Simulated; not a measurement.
TA phonon frequency at L of rock-salt PbTe at several levels of theory

No measured value is used here.

```tsv
level (code)	value (cm⁻¹)	cell (Å³/atom)
LDA	59	32.46
PBE	52	35.44
r²SCAN	52	34.88
B3LYP (VWN-RPA form)	?	36.98
HSE06	53	34.61
```

### Question
Complete the blanks.

### Answer

- B3LYP (VWN-RPA form), value (cm⁻¹): 45

Density-functional levels without +SOC have no spin–orbit coupling. Each level is taken at its own relaxed cell, held in the rock-salt structure. Under B3LYP that structure is a saddle point, with imaginary modes at Γ and X, though not at L. Cutoffs and k meshes differ between the levels. The program's density-functional and Hartree–Fock values are scalar-relativistic unless marked +SOC, with PAW data made under PBE.
